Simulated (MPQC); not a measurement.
# C4H9F (1-fluorobutane): HF/STO-3G

Aim: the energy change on altering one bond length of C4H9F (1-fluorobutane) at HF/STO-3G, from 2 runs. 

The calculation is run with MPQC 2.3.1.

4 further runs of the same task are left out: 4 that didn't finish.

## (1) The structure to begin with

C4H9F has 14 atoms, charge 0, and is taken as a singlet. SMILES: `CCCCF`. Geometry: relaxed at PBE0-D4/def2-TZVP. This is one conformer, not always the lowest.

Bond lengths: C1–C2 1.521 Å, C2–C3 1.524 Å, C3–C4 1.508 Å, C4–F5 1.386 Å, C1–H6 1.092 Å, C1–H7 1.094 Å, C1–H8 1.092 Å, C2–H9 1.094 Å, C2–H10 1.096 Å, C3–H11 1.095 Å, C3–H12 1.094 Å, C4–H13 1.094 Å, C4–H14 1.096 Å. Some angles: C1–C2–C3 114.2°, C2–C3–C4 113.1°, C3–C4–F5 110.1°, C1–C2–H9 109.1°, C1–C2–H10 109.6°, C3–C2–H9 108.3°, C3–C2–H10 109.4°, C2–C1–H6 111.0°, C2–C1–H7 111.0°, C2–C1–H8 112.2°.

## (2) A single-point energy at HF/STO-3G

Contents of job.in:

```
molecule<Molecule>: (
    symmetry = c1
    unit = angstrom
    { atoms geometry } = {
        C  [ -1.462120 -0.659550 -0.456040 ]
        C  [ -0.009050 -0.512810 -0.881930 ]
        C  [ 0.720660 0.653560 -0.225970 ]
        C  [ 0.875670 0.491860 1.265500 ]
        F  [ 1.615220 1.543050 1.783150 ]
        H  [ -1.956770 -1.455360 -1.017060 ]
        H  [ -2.017560 0.265850 -0.633550 ]
        H  [ -1.558110 -0.903360 0.604550 ]
        H  [ 0.034600 -0.378220 -1.966670 ]
        H  [ 0.531960 -1.443270 -0.673530 ]
        H  [ 0.188590 1.589580 -0.427380 ]
        H  [ 1.719820 0.755940 -0.660170 ]
        H  [ -0.088490 0.489070 1.781690 ]
        H  [ 1.405570 -0.436330 1.507400 ]
    }
)
basis<GaussianBasisSet>: (
    name = "STO-3G"
    molecule = $:molecule
    basisdir = "."
    puream = yes
)
mpqc: (
    checkpoint = no
    savestate = no
    restart = no
    do_energy = yes
    do_gradient = no
    optimize = no
    mole<CLHF>: (
        molecule = $:molecule
        basis = $:basis
        total_charge = 0
        memory = 1000000000
        print_evals = yes
        print_npa = yes
        maxiter = 120
        value_accuracy = 1e-08
        guess_wavefunction<CLHF>: (
            molecule = $:molecule
            total_charge = 0
            memory = 1000000000
            value_accuracy = 1e-3
            basis<GaussianBasisSet>: (
                name = "STO-3G"
                molecule = $:molecule
            )
        )
    )
)
```

The basis set STO-3G is read from a file made from the Basis Set Exchange's data (not shown).

Run with:

```
$ mpqc job.in > job.out
```

Standard output:

```text
MPQC: Massively Parallel Quantum Chemistry
[...]
      CLSCF::init: total charge = 0
[...]
      nbasis = 34
[...]
      iter     1 energy = -251.9053602759 delta = 2.92625e-01
[...]
  LUMO is    22   A =   0.557925
  total scf energy = -252.9096896306
Value of the MolecularEnergy: -252.9096896306
[...]
      symmetry = c1
[...]
```

Wall time 2.5 s (1 thread of Arm Neoverse N1, shared host); peak memory 0.47 GiB.

## (3) The distorted shape at the same level

Contents of run.in:

```
% C4H9F
molecule<Molecule>: (
   symmetry = c1
   unit = angstrom
   { atoms geometry } = {
      C  [ -1.612030      -0.674911      -0.390894 ]
      C  [ -0.158960      -0.528171      -0.816784 ]
      C  [ 0.570750       0.638199      -0.160824 ]
      C  [ 0.725760       0.476499       1.330646 ]
      F  [ 1.465310       1.527689       1.848296 ]
      H  [ -2.106680      -1.470721      -0.951914 ]
      H  [ -2.167470       0.250489      -0.568404 ]
      H  [ -1.708020      -0.918721       0.669696 ]
      H  [ -0.115310      -0.393581      -1.901524 ]
      H  [ 0.382050      -1.458631      -0.608384 ]
      H  [ 0.038680       1.574219      -0.362234 ]
      H  [ 1.719820       0.755940      -0.660170 ]
      H  [ -0.238400       0.473709       1.846836 ]
      H  [ 1.255660      -0.451691       1.572546 ]
   }
)
basis<GaussianBasisSet>: (
   name = "STO-3G"
   molecule = $:molecule
   basisdir = "."
   puream = yes
)
mpqc: (
   checkpoint = no
   savestate = no
   restart = no
   do_energy = yes
   do_gradient = no
   optimize = no
   mole<CLHF>: (
      molecule = $:molecule
      basis = $:basis
      total_charge = 0
      memory = 1000000000
      print_evals = yes
      print_npa = yes
      maxiter = 120
      value_accuracy = 1e-08
      guess_wavefunction<CLHF>: (
         molecule = $:molecule
         total_charge = 0
         memory = 1000000000
         value_accuracy = 1e-3
         basis<GaussianBasisSet>: (
            name = "STO-2G"
            molecule = $:molecule
         )
      )
   )
)
```

The basis set STO-3G is read from a file made from the Basis Set Exchange's data (not shown).

Run with:

```
$ mpqc run.in > run.out
```

Standard output:

```text
MPQC: Massively Parallel Quantum Chemistry
[...]
      CLSCF::init: total charge = 0
[...]
      nbasis = 34
[...]
      iter     1 energy = -244.4480985637 delta = 2.91959e-01
[...]
  LUMO is    22   A =   0.516382
  total scf energy = -252.8908173461
Value of the MolecularEnergy: -252.8908173461
[...]
      symmetry = c1
[...]
```

Run time: 2.3 s. Hardware: 1 thread of Arm Neoverse N1, shared host; peak memory 0.47 GiB.

## (4) What came out

Level: HF/STO-3G.

| quantity | value |
| --- | --- |
| first shape: total energy | -252.90969 Eh |
| first shape: HOMO energy | -10.61 eV |
| first shape: LUMO energy | 15.18 eV |
| first shape: HOMO–LUMO gap | 25.79 eV |
| distorted shape: total energy | -252.89082 Eh |
| distorted shape: HOMO energy | -10.56 eV |
| distorted shape: LUMO energy | 14.05 eV |
| distorted shape: HOMO–LUMO gap | 24.61 eV |
| energy change with the C3–H12 bond stretched from 1.094 to 1.258 Å | 0.514 eV |

What this shows: With the C3–H12 bond stretched from 1.094 to 1.258 Å the energy rises by 0.51 eV (49.5 kJ/mol). The first shape isn't relaxed at this level, so the change isn't measured from a minimum. The minimal basis adds a large error of its own.
